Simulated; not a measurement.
Molecular dynamics of H6N2Si

The input (input.yaml):

```yaml
crystal:
  periodic: [false, false, false]
  atoms:
    - { symbol: Si, position_ang: [0.473756, -0.081759, -0.459093] }
    - { symbol: H, position_ang: [-0.778711, -1.183325, -0.853815] }
    - { symbol: H, position_ang: [0.12599, -1.13804, -1.504642] }
    - { symbol: "N", position_ang: [-0.566918, 1.285216, -0.602975] }
    - { symbol: "N", position_ang: [0.71459, -0.813183, 1.085608] }
    - { symbol: H, position_ang: [-1.423331, 1.408745, -0.085499] }
    - { symbol: H, position_ang: [-0.170847, 2.170982, -0.87396] }
    - { symbol: H, position_ang: [1.629145, -0.756033, 1.505139] }
    - { symbol: H, position_ang: [-0.003675, -0.892601, 1.789238] }
basis:
  gaussian: { orbitals: def2-mTZVP }
hamiltonian:
  xc: pbe0
  dispersion: d4
md:
  timestep: 0.5
  n_steps: 200
  ensemble: nve
  temperature: 300.0
  initial_velocities: maxwell_boltzmann
  seed: 7053
```

Command:

```bash
$ dft run input.yaml --threads 2 --pin off --max-ram 3072MiB --backend cpu --events-out ev --progress --plain --runs-dir out
```

It starts at the highest image of a converged band. Of that band: Neighbouring images differ by up to 1.5 eV, so the band resolves the path poorly. A vibrational analysis at the climbing image gives one clearly imaginary mode, 1236i cm⁻¹: a first-order saddle point.

Output, in part (step lines, the closing report, with atoms numbered from 0):

```
md step     0: t =     0.00 fs  T =   300.0 K  F+E_penalty+E_count = -10947.83869174 eV  E_kin = 0.271446 eV  conserved = -10947.56724574 eV  (25 SCF iters)
md step     1: t =     0.50 fs  T =   286.1 K  F+E_penalty+E_count = -10947.82565051 eV  E_kin = 0.258903 eV  conserved = -10947.56674726 eV  (29 SCF iters)
md step     2: t =     1.00 fs  T =   250.7 K  F+E_penalty+E_count = -10947.79269256 eV  E_kin = 0.226801 eV  conserved = -10947.56589203 eV  (29 SCF iters)
md step     3: t =     1.50 fs  T =   207.4 K  F+E_penalty+E_count = -10947.75268986 eV  E_kin = 0.187654 eV  conserved = -10947.56503571 eV  (30 SCF iters)
md step     4: t =     2.00 fs  T =   170.7 K  F+E_penalty+E_count = -10947.71889749 eV  E_kin = 0.154463 eV  conserved = -10947.56443445 eV  (30 SCF iters)
md step     5: t =     2.50 fs  T =   150.9 K  F+E_penalty+E_count = -10947.70076081 eV  E_kin = 0.136536 eV  conserved = -10947.56422471 eV  (30 SCF iters)
md step     6: t =     3.00 fs  T =   151.6 K  F+E_penalty+E_count = -10947.70160042 eV  E_kin = 0.137161 eV  conserved = -10947.56443904 eV  (31 SCF iters)
md step     7: t =     3.50 fs  T =   169.1 K  F+E_penalty+E_count = -10947.71804328 eV  E_kin = 0.153027 eV  conserved = -10947.56501678 eV  (30 SCF iters)
[... lines left out ...]
Total energy: -10949.80155711 eV, -402.3977851816 hartree
Atom 0 at     0.291675    -0.246191    -0.485997 Å, force     3.309285     3.110150    -1.482288 eV/Å
Atom 1 at    -0.343110    -1.191582    -1.421677 Å, force    -0.112863    -0.245992     0.239469 eV/Å
Atom 2 at     1.788251     0.318169    -0.841629 Å, force    -1.384564    -1.067889    -0.843282 eV/Å
Atom 3 at    -0.476681     1.349378    -0.567660 Å, force     0.252291    -1.788109    -0.260771 eV/Å
Atom 4 at     0.758696    -0.695272     1.092282 Å, force    -0.296529    -1.758829    -0.239178 eV/Å
Atom 5 at    -1.183544     1.353070     0.132831 Å, force    -0.891813     1.138253     0.407018 eV/Å
Atom 6 at     0.132258     2.163572    -0.597780 Å, force    -0.336183    -0.380706     0.405980 eV/Å
Atom 7 at     1.739329    -0.991545     1.157584 Å, force    -0.838637     0.524425     0.451321 eV/Å
Atom 8 at     0.451724     0.009401     1.713281 Å, force     0.299011     0.468695     1.321733 eV/Å
Dipole moment:     0.015573     0.141839     0.343038 e Å
```

The steps, from the saved trajectory:

```json
{"time (fs)": "0.0", "T (K)": "300", "potential energy less start (eV)": "0.000", "conserved less start (meV/atom)": "0.00"}
{"time (fs)": "3.0", "T (K)": "152", "potential energy less start (eV)": "0.137", "conserved less start (meV/atom)": "0.31"}
{"time (fs)": "6.0", "T (K)": "169", "potential energy less start (eV)": "0.121", "conserved less start (meV/atom)": "0.23"}
{"time (fs)": "9.0", "T (K)": "432", "potential energy less start (eV)": "-0.118", "conserved less start (meV/atom)": "0.09"}
{"time (fs)": "12.0", "T (K)": "906", "potential energy less start (eV)": "-0.545", "conserved less start (meV/atom)": "0.36"}
{"time (fs)": "15.0", "T (K)": "1893", "potential energy less start (eV)": "-1.441", "conserved less start (meV/atom)": "0.08"}
{"time (fs)": "18.0", "T (K)": "2701", "potential energy less start (eV)": "-2.174", "conserved less start (meV/atom)": "-0.23"}
{"time (fs)": "21.0", "T (K)": "2600", "potential energy less start (eV)": "-2.080", "conserved less start (meV/atom)": "0.09"}
{"time (fs)": "24.0", "T (K)": "2163", "potential energy less start (eV)": "-1.685", "conserved less start (meV/atom)": "0.05"}
{"time (fs)": "27.0", "T (K)": "1913", "potential energy less start (eV)": "-1.459", "conserved less start (meV/atom)": "-0.01"}
{"time (fs)": "30.0", "T (K)": "1756", "potential energy less start (eV)": "-1.316", "conserved less start (meV/atom)": "0.17"}
{"time (fs)": "33.0", "T (K)": "1859", "potential energy less start (eV)": "-1.410", "conserved less start (meV/atom)": "0.13"}
{"time (fs)": "36.0", "T (K)": "2295", "potential energy less start (eV)": "-1.806", "conserved less start (meV/atom)": "-0.01"}
{"time (fs)": "39.0", "T (K)": "2130", "potential energy less start (eV)": "-1.655", "conserved less start (meV/atom)": "0.06"}
{"time (fs)": "42.0", "T (K)": "1660", "potential energy less start (eV)": "-1.230", "conserved less start (meV/atom)": "0.03"}
{"time (fs)": "45.0", "T (K)": "1285", "potential energy less start (eV)": "-0.890", "conserved less start (meV/atom)": "0.16"}
{"time (fs)": "48.0", "T (K)": "1001", "potential energy less start (eV)": "-0.633", "conserved less start (meV/atom)": "0.13"}
{"time (fs)": "51.0", "T (K)": "1030", "potential energy less start (eV)": "-0.659", "conserved less start (meV/atom)": "0.26"}
{"time (fs)": "54.0", "T (K)": "2086", "potential energy less start (eV)": "-1.616", "conserved less start (meV/atom)": "-0.07"}
{"time (fs)": "57.0", "T (K)": "2618", "potential energy less start (eV)": "-2.098", "conserved less start (meV/atom)": "-0.03"}
{"time (fs)": "60.0", "T (K)": "2663", "potential energy less start (eV)": "-2.139", "conserved less start (meV/atom)": "-0.07"}
{"time (fs)": "63.0", "T (K)": "2378", "potential energy less start (eV)": "-1.879", "conserved less start (meV/atom)": "0.19"}
{"time (fs)": "66.0", "T (K)": "2226", "potential energy less start (eV)": "-1.743", "conserved less start (meV/atom)": "-0.07"}
{"time (fs)": "69.0", "T (K)": "1735", "potential energy less start (eV)": "-1.297", "conserved less start (meV/atom)": "0.16"}
{"time (fs)": "72.0", "T (K)": "1415", "potential energy less start (eV)": "-1.007", "conserved less start (meV/atom)": "0.13"}
{"time (fs)": "75.0", "T (K)": "1415", "potential energy less start (eV)": "-1.008", "conserved less start (meV/atom)": "0.07"}
{"time (fs)": "78.0", "T (K)": "1723", "potential energy less start (eV)": "-1.286", "conserved less start (meV/atom)": "0.17"}
{"time (fs)": "81.0", "T (K)": "2212", "potential energy less start (eV)": "-1.732", "conserved less start (meV/atom)": "-0.18"}
{"time (fs)": "84.0", "T (K)": "2155", "potential energy less start (eV)": "-1.677", "conserved less start (meV/atom)": "0.07"}
{"time (fs)": "87.0", "T (K)": "1935", "potential energy less start (eV)": "-1.479", "conserved less start (meV/atom)": "0.07"}
{"time (fs)": "90.0", "T (K)": "1704", "potential energy less start (eV)": "-1.271", "conserved less start (meV/atom)": "-0.04"}
{"time (fs)": "93.0", "T (K)": "1859", "potential energy less start (eV)": "-1.409", "conserved less start (meV/atom)": "0.22"}
{"time (fs)": "96.0", "T (K)": "2236", "potential energy less start (eV)": "-1.752", "conserved less start (meV/atom)": "-0.03"}
{"time (fs)": "99.0", "T (K)": "2473", "potential energy less start (eV)": "-1.970", "conserved less start (meV/atom)": "-0.37"}
```

All steps were run. The conserved energy stayed within 0.49 meV per atom of its start (net change -0.47 meV per atom), so the integration is sound. The system heated up, since it started high on the potential surface and ran downhill. A run of 0.1 ps of so small a system gives no equilibrium averages. The orbitals stay closed-shell, which can raise the energy where a bond breaks towards radicals; this wasn't checked here.

The step under study would form H2–H3 and break Si1–H2, Si1–H3. These pairs go: H2–H3 1.12 → 2.68 Å, Si1–H2 1.71 → 1.47 Å, Si1–H3 1.53 → 1.64 Å. In the last frame they stand as before the step (other bonds may differ from the relaxed reactants and products). It ends as one piece, H6N2Si. Pairs count as bonded within 1.25 times the sum of covalent radii (0.12 Å more for H–H).

Last frame:

```xyz
9
Properties=species:S:1:pos:R:3
Si 0.292 -0.246 -0.486
H -0.343 -1.192 -1.422
H 1.788 0.318 -0.842
N -0.477 1.349 -0.568
N 0.759 -0.695 1.092
H -1.183 1.353 0.133
H 0.132 2.164 -0.598
H 1.739 -0.992 1.158
H 0.452 0.009 1.713
```

The run took 4 min on 2 threads of Arm Neoverse V2 (shared host), peak memory 0.13 GiB.
